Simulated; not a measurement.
One start relaxed at several levels (unnamed code in def2-TZVP; correlated levels with the program's default frozen cores; the program runs unrestricted): ethylene, multiplicity 3.

```xyz
6

C     -0.6667    -0.0054    -0.0111
C      0.6600     0.0584    -0.0194
H     -1.2655     0.7888     0.1557
H     -1.1344    -0.9789    -0.1387
H      1.2458    -0.8302    -0.1485
H      1.1608     0.9673     0.1619
```
Charge 0, spin multiplicity 3.

MP2 started from a stationary point reached with r2SCANh/def2-TZVP; CCSD(T) started from a stationary point reached with r2SCANh/def2-TZVP. Bonds are judged by distance (1.2 times the sum of covalent radii, 1.32 for bridging hydrogen, 1.5 where pieces are held stiffly; atoms across a flat four-ring of two O, N, S or halogen bridges, and doubly bridged s-block atoms, are not joined).

The multiplicity alone is fixed; the levels may sit in different spatial states.

| level | first stationary point | lowering from it (kcal/mol) | final structure | point group | C–C bonds (Å) | C–H bonds (Å) | lowest mode (cm⁻¹) | rough cost (core-s, shared machine) |
|---|---|---|---|---|---|---|---|---|
| r2SCANh | minimum | 0.0 | same bonds | D2d | 1.442 | 1.085 | 439 | 100 |
| CAM-B3LYP | minimum | 0.0 | same bonds | D2d | 1.442 | 1.085 | 445 | 80 |
| MP2 | minimum | 0.0 | same bonds | D2d | 1.451 | 1.083 | 399 | 60 (from a pre-relaxed start) |
| CCSD(T) | minimum | 0.0 | same bonds | D2d | [?] | [?] | [?] | 1000 (from a pre-relaxed start) |

**Question.** Estimate the withheld CCSD(T) entries.

**Answer.** 
- CCSD(T), C–C bonds (Å): 1.456
- CCSD(T), C–H bonds (Å): 1.087
- CCSD(T), lowest mode (cm⁻¹): 397

r2SCANh: At this level the state lies 56.6 kcal/mol above the end found at multiplicity 1.
r2SCANh: At the end point <S²> = 2.01.
CAM-B3LYP: At this level the state lies 63.8 kcal/mol above the end found at multiplicity 1.
CAM-B3LYP: At the end point <S²> = 2.00.
MP2: At this level the state lies 70.1 kcal/mol above the end found at multiplicity 1.
MP2, CCSD(T): At the end point <S²> of the reference = 2.01.
CCSD(T): At this level the state lies 67.9 kcal/mol above the end found at multiplicity 1.
